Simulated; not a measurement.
HB–B–F⁺, doublet in cc-pVDZ: errors against UCCSDT(Q)

Geometry: that of the HB–B–F, singlet, kept fixed.

```json
{"atom": "B", "x (Å)": "0.0000", "y (Å)": "0.0000", "z (Å)": "0.7858"}
{"atom": "B", "x (Å)": "0.0000", "y (Å)": "0.0000", "z (Å)": "-0.7299"}
{"atom": "F", "x (Å)": "0.0000", "y (Å)": "0.0000", "z (Å)": "-2.0148"}
{"atom": "H", "x (Å)": "0.0000", "y (Å)": "0.0000", "z (Å)": "1.9589"}
```

Basis cc-pVDZ. Correlated methods freeze the noble-gas cores, which leaves 13 electrons in 44 orbitals. Prefix R: restricted or restricted open-shell reference; prefix U: unrestricted. Active spaces: frontier = (9e, 9o) about the gap.

Full CI isn't at hand for all of this; UCCSDT(Q) serves as the reference, and is uncertain by about the last step of the cluster series. The frozen core follows each run's orbitals, which can shift R against U totals by a few meV.

For open shells CISD is restricted-active-space CI with the open shells as a complete middle space.

- UHF ⟨S²⟩: 0.756
- T1 diagnostic (RCCSD): 0.0210
- largest doubles amplitude (RCCSD): 0.052
- T1 diagnostic (UCCSD): 0.0196

```tsv
level	E − E(RHF) (eV)
UHF	-0.0597
RMP2	-8.1221
UMP2	-8.1205
RCCSD	-8.7220
UCCSD	-8.7233
RCCSD(T)	-8.9318
UCCSD(T)	-8.9320
```

(1) Estimate how far UCCSDT(Q) in cc-pVDZ lies from RCCSD(T). The table doesn't fix it; the size of (T) and the diagnostics are the guide.

(1) UCCSDT(Q) in cc-pVDZ lies 4.0 kJ/mol below RCCSD(T), which is 20 % of the (T) step (-20.2 kJ/mol). The diagnostics are small and one determinant leads, so the series closes fast and only a small part of (T) is left.

The other levels:

```tsv
level	E − E(UCCSDT(Q)) (kJ/mol)	share of correlation (%)	wall time
CISD	86.4	90.02	14 s
BCCD(T)	3.4	99.61	5.5 s
RCCSDT	1.6	99.81	–
UCCSDT	1.6	99.82	–
RCCSDT(Q)	0.6	99.93	2.9 min
CASSCF (frontier space)	500.4	42.20	–
NEVPT2 (frontier space)	118.5	86.31	39 s
```

The correlation energy at UCCSDT(Q), counted from RHF, is -8.973 eV. That run took 2.3 min on 1 thread of Intel Xeon, shared host.

Times hold each run's SCF and search for its determinant on a shared host, so for small cases they say little of a method's own cost; they ran on 1 thread of Intel Xeon.
